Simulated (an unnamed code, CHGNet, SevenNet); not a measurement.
# C axis length of Se (R-3, No. 148) at several levels of theory

No measured value is used here.

```csv
level (code),value (Å)
CHGNet-r²SCAN,5.152
SevenNet-0,4.999
SevenNet-l3i5,6.722
LDA (unnamed code),4.376
PBE (unnamed code),5.616
PBEsol (unnamed code),4.574
PBE-D3(BJ) (unnamed code),4.440
PBE-D4 (unnamed code),4.400
r²SCAN (unnamed code),4.793
r²SCAN-D4 (unnamed code),4.537
r²SCAN+rVV10 (unnamed code),4.463
```

SevenNet-l3i5: the cell has another shape than the first-principles one, perhaps another minimum in the same group. LDA: LDA has no dispersion term either, though it tends to give short spacings of layers, chains or molecules. PBE, PBEsol, r²SCAN: the cell comes from a level without a dispersion term, which matters for the spacing of layers, chains or molecules. The unnamed code's density-functional and Hartree–Fock values are scalar-relativistic unless marked +SOC, with PAW data made under PBE.

Machine-learned potentials (CHGNet-r²SCAN, SevenNet-0, SevenNet-l3i5) are trained on DFT data: a solid inside that data is no test of them.

The unnamed code is a program for electronic structure.
